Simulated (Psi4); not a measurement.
# A workflow on BClH2 (BH2Cl)

Aim: a structure relaxation (singlet BClH2, B3LYP/def2-SVP), then a single-point energy (doublet [BClH2]+, UB3LYP/def2-SVP), then a geometry optimisation (doublet [BClH2]+, UB3LYP/def2-SVP), then the energy (singlet BClH2, B3LYP/def2-SVP) of BClH2 and its partners. 

The results are computed with Psi4 1.11.

### Step 1. Starting point

BClH2 has 4 atoms, charge 0, and is taken as a singlet. As SMILES, `[H]B([H])Cl`. Geometry: a GFN2-xTB relaxation, a rough one for these elements and not checked as a minimum. The run starts from this shape.

Bond lengths: B1–Cl4 1.673 Å, B1–H2 1.172 Å, B1–H3 1.172 Å. Angles: H2–B1–Cl4 119.1°, H3–B1–Cl4 119.0°, H2–B1–H3 121.9°.

### Step 2. A structure relaxation at B3LYP/def2-SVP (density fitting) (run 1)

Input file input.inp:

```
memory 1600 mb

molecule m {
  B
  H 1 r2
  H 1 r3 2 a3
  Cl 1 r4 2 a4 3 d4

  r2 = 1.171704
  r3 = 1.171773
  a3 = 121.89775
  r4 = 1.673086
  a4 = 119.05265
  d4 = -179.98298
}

set {
  basis def2-SVP
}

result, w = optimize("b3lyp", return_wfn=True)
```

Launch:

```
$ psi4 input.inp input.out -n 1
```

input.out:

```text
Psi4 1.11 release

gradient() will perform analytic gradient computation.

   => Loading Basis Set <=

    Name: DEF2-SVP
    Role: ORBITAL
    Keyword: BASIS

         ---------------------------------------------------------
                                   SCF
                              RKS Reference
                        1 Threads,   1525 MiB Core
         ---------------------------------------------------------

  ==> Geometry <==

    Molecular point group: c1
    Full point group: C1

[... 199 lines left out ...]
    VV10 Nonlocal Energy =                  0.0000000000000000
[... 519 lines left out ...]
   @DF-RKS iter   6:  -486.12062426890975   -4.31442e-10   7.53089e-08 DIIS
[... 327 lines left out ...]
    Weights Tolerance      =       1.00E-15
[... 402 lines left out ...]
   @DF-RKS iter   9:  -486.12064944567726   -4.54747e-13   6.17126e-10 DIIS
[... 396 lines left out ...]
	  Convergence Criteria     1.00e-06 *    3.00e-04 *             o    1.20e-03 *             o
[... 12 lines left out ...]
    Final optimized geometry and variables:
    Molecular point group: c1
    Full point group: C1

    Geometry (in Angstrom), charge = 0, multiplicity = 1:

    B
    H             1          r2
    H             1          r3      2          a3
    CL            1          r4      2          a4      3          d4

    a3        =  123.4752378437
    a4        =  118.2623305190
    d4        =  179.9277228974
    r2        =    1.2006709383
    r3        =    1.2006709014
    r4        =    1.7463524067

    Psi4 run time: 0:00:12.40

[set-up sections that repeat, and orbital energies of the middle runs, are left out above]
```

Standard output:

```text
Optimizer: Optimization complete!
```

It took 14 s on 1 thread of Intel Xeon Platinum 8488C (Sapphire Rapids), shared host; peak memory 0.33 GiB.

Steps, from the record of the run:

| step | energy from the first frame kept (eV) | largest force (eV/Å) |
| --- | --- | --- |
| 0 | 0.0000 | 2.1086 |
| 1 | -0.0905 | 0.5352 |
| 2 | -0.0946 | 0.1940 |
| 3 | -0.0277 | 1.1680 |
| 4 | -0.0821 | 0.5145 |
| 5 | -0.0953 | 0.0499 |
| 6 | -0.0954 | 0.0047 |

After the run. Bond lengths: B1–Cl4 1.746 Å, B1–H2 1.201 Å, B1–H3 1.201 Å. Angles: H2–B1–Cl4 118.3°, H3–B1–Cl4 118.3°, H2–B1–H3 123.5°.

### Step 3. The doublet cation: the energy at UB3LYP/def2-SVP (density fitting) (run 2)

Input file job.py:

```python
import psi4

psi4.set_memory(1600000000)
psi4.set_num_threads(1)
psi4.core.set_output_file('run.log', False)

geom = psi4.geometry("""
1 2
B      0.082154     0.168935     0.000909
H      1.281879     0.124155     0.017253
H     -0.542093     1.194390    -0.018286
Cl    -0.801665    -1.337253     0.003346
units angstrom
symmetry c1
""")

options = {'reference': 'uks'}
psi4.set_options(options)

result, w = psi4.energy('b3lyp/def2-SVP', molecule=geom, return_wfn=True)
print(f'b3lyp/def2-SVP energy: {result:.10f} Eh')
```

Launch:

```
$ python job.py
```

run.log:

```text
=> Loading Basis Set <=

    Name: DEF2-SVP
    Role: ORBITAL
    Keyword: BASIS

         ---------------------------------------------------------
                                   SCF
                              UKS Reference
                        1 Threads,   1525 MiB Core
         ---------------------------------------------------------

  ==> Geometry <==

    Molecular point group: c1
    Full point group: C1

    Geometry (in Angstrom), charge = 1, multiplicity = 2:

[... 147 lines left out ...]
   @DF-UKS iter SAD:  -485.77493994614053   -4.85775e+02   0.00000e+00
[... 5 lines left out ...]
   @DF-UKS iter   6:  -485.70596556151656   -4.26698e-06   2.21465e-05 DIIS
[... 13 lines left out ...]
   @S^2 Expected:                7.500000000E-01
[... 49 lines left out ...]
    Nuclear Repulsion Energy =             37.4836644610868248
[... 5 lines left out ...]
    Total Energy =                       -485.7059662466684244
[... 18 lines left out ...]
 ------------------------------------------------------------------------------------
     Multipole            Electronic (a.u.)      Nuclear  (a.u.)        Total (a.u.)
 ------------------------------------------------------------------------------------

 L = 1.  Multiply by 2.5417464519 to convert [e a0] to [Debye]
 Dipole X            :         -0.7830793            1.3522670            0.5691877
 Dipole Y            :         -1.3344682            2.3044673            0.9699990
 Dipole Z            :          0.0033733           -0.0049137           -0.0015404
 Magnitude           :                                                    1.1246666

 ------------------------------------------------------------------------------------

	total time  =          2 seconds =       0.03 minutes
```

Standard output:

```text
b3lyp/def2-SVP energy: -485.7059662467 Eh
```

Run time: 3.9 s. Hardware: 1 thread of Intel Xeon Platinum 8488C (Sapphire Rapids), shared host; peak memory 0.29 GiB.

### Step 4. The doublet cation: a geometry optimisation at UB3LYP/def2-SVP (density fitting) (run 3)

Input file calc.dat:

```
memory 1.6 GB

molecule m {
  1 2
  B
  H 1 r2
  H 1 r3 2 a3
  Cl 1 r4 3 a4 2 d4

  r2 = 1.200672
  r3 = 1.200671
  a3 = 123.4752
  r4 = 1.746352
  a4 = 118.2624
  d4 = -179.92766
  symmetry c1
}

set globals {
  reference uks
}

e = opt('b3lyp/def2-SVP')
```

Launch:

```
$ psi4 -i calc.dat -o calc.out -n 1
```

calc.out:

```text
Psi4 1.11 release

gradient() will perform analytic gradient computation.

   => Loading Basis Set <=

    Name: DEF2-SVP
    Role: ORBITAL
    Keyword: BASIS

         ---------------------------------------------------------
                                   SCF
                              UKS Reference
                        1 Threads,   1525 MiB Core
         ---------------------------------------------------------

  ==> Geometry <==

    Molecular point group: c1
    Full point group: C1

[... 507 lines left out ...]
                           Total Energy        Delta E     RMS |[F,P]|
[... 306 lines left out ...]
    VV10 Nonlocal Energy =                  0.0000000000000000
[... 503 lines left out ...]
   @Spin Contamination Metric:   5.487771637E-03
[... 505 lines left out ...]
   @DF-UKS iter   2:  -485.71020738520565    5.69764e-06   8.41707e-05 DIIS
[... 454 lines left out ...]
	  Convergence Criteria     1.00e-06 *    3.00e-04 *             o    1.20e-03 *             o
[... 12 lines left out ...]
    Final optimized geometry and variables:
    Molecular point group: c1
    Full point group: C1

    Geometry (in Angstrom), charge = 1, multiplicity = 2:

    B
    H             1          r2
    H             1          r3      2          a3
    CL            1          r4      3          a4      2          d4

    a3        =  106.4245783848
    a4        =  126.7877327710
    d4        = -179.9979809154
    r2        =    1.2498095236
    r3        =    1.2498094274
    r4        =    1.6572536701

    Psi4 run time: 0:00:26.25

[set-up sections that repeat, and orbital energies of the middle runs, are left out above]
```

The script printed:

```text
Optimizer: Optimization complete!
```

Wall time 28 s (1 thread of Intel Xeon Platinum 8488C (Sapphire Rapids), shared host); peak memory 0.33 GiB.

Step by step:

| step | energy from the first frame kept (eV) | largest force (eV/Å) |
| --- | --- | --- |
| 0 | 0.0000 | 2.0853 |
| 1 | -0.0649 | 1.0644 |
| 2 | -0.0898 | 0.2345 |
| 3 | -0.0789 | 0.5182 |
| 4 | -0.1107 | 0.2374 |
| 5 | -0.1156 | 0.0767 |
| 6 | -0.1156 | 0.0194 |
| 7 | -0.1156 | 0.0011 |

After the run. Bond lengths: B1–Cl4 1.657 Å, B1–H2 1.250 Å, B1–H3 1.250 Å. Angles: H2–B1–Cl4 126.8°, H3–B1–Cl4 126.8°, H2–B1–H3 106.4°.

### Step 5. A single-point energy at B3LYP/def2-SVP (density fitting) (run 4)

Input file calc.inp:

```
memory 1600 mb

molecule m {
  B      0.35766279     0.01320352     0.00504935
  H      2.71759813    -0.07488229     0.03719926
  H     -0.22480938     2.30182248    -0.02706844
  Cl    -1.61020728    -2.42306164     0.00492652
  units bohr
}

set {
  basis     def2-SVP
  reference rks
}

energy('b3lyp')
print_variables()
```

Launch:

```
$ psi4 -i calc.inp -o calc.out -n 1
```

calc.out:

```text
Psi4 1.11 release

   => Loading Basis Set <=

    Name: DEF2-SVP
    Role: ORBITAL
    Keyword: BASIS

         ---------------------------------------------------------
                                   SCF
                              RKS Reference
                        1 Threads,   1525 MiB Core
         ---------------------------------------------------------

  ==> Geometry <==

    Molecular point group: c1
    Full point group: C1

    Geometry (in Bohr), charge = 0, multiplicity = 1:

[... 145 lines left out ...]
                           Total Energy        Delta E     RMS |[F,P]|
[... 6 lines left out ...]
   @DF-RKS iter   5:  -486.11064515837853   -4.24897e-05   4.24527e-05 DIIS
[... 37 lines left out ...]
    Nuclear Repulsion Energy =             38.5448072029051687
[... 5 lines left out ...]
    Total Energy =                       -486.1106472002063583
[... 41 lines left out ...]
  "SCF TOTAL ENERGY"            =>    -486.110647200206
[... 5 lines left out ...]
  Array Variable Map:
  ----------------------------------------------------------------------------
  "CURRENT DIPOLE"              =>      -0.077573672495 ... 0.000005170526 1 by 3
  "SCF DIPOLE"                  =>      -0.077573672495 ... 0.000005170526 1 by 3
  "SCF TOTAL ENERGIES"          =>    -485.844199739823 ... -486.110647200206 1 by 8

    Psi4 run time: 0:00:01.65
```

Wall time 2.7 s (1 thread of Intel Xeon Platinum 8488C (Sapphire Rapids), shared host); peak memory 0.29 GiB.

### Step 6. Summary of results

| quantity | value |
| --- | --- |
| run 1, B3LYP/def2-SVP: total energy at the end | -486.12065 Eh |
| run 1, B3LYP/def2-SVP: dipole moment | 0.35 D |
| run 1, B3LYP/def2-SVP: HOMO energy | -8.24 eV |
| run 1, B3LYP/def2-SVP: LUMO energy | -1.86 eV |
| run 1, B3LYP/def2-SVP: HOMO–LUMO gap | 6.38 eV |
| doublet cation, run 2: total energy | -485.70597 Eh |
| doublet cation, run 2: HOMO energy (highest over α and β) | -17.34 eV |
| doublet cation, run 2: LUMO energy (lowest over α and β) | -14.32 eV |
| doublet cation, run 2: ⟨S²⟩ | 0.754 |
| doublet cation, run 3: total energy at the end | -485.71022 Eh |
| doublet cation, run 3: HOMO energy (highest over α and β) | -16.83 eV |
| doublet cation, run 3: LUMO energy (lowest over α and β) | -13.86 eV |
| doublet cation, run 3: ⟨S²⟩ | 0.755 |
| run 4, B3LYP/def2-SVP: total energy | -486.11065 Eh |
| run 4, B3LYP/def2-SVP: dipole moment | 0.31 D |
| run 4, B3LYP/def2-SVP: HOMO energy | -7.94 eV |
| run 4, B3LYP/def2-SVP: LUMO energy | -1.66 eV |
| run 4, B3LYP/def2-SVP: HOMO–LUMO gap | 6.28 eV |
| adiabatic ionisation energy (to the doublet cation, no zero-point term) | 11.169 eV |

What this shows: The adiabatic ionisation energy (to the doublet cation, no zero-point term) is 11.17 eV (1078 kJ/mol). The optimisation (run 1, B3LYP/def2-SVP) took 7 steps and changed the energy by -0.095 eV. The optimisation (doublet cation, run 3) took 8 steps and changed the energy by -0.116 eV.
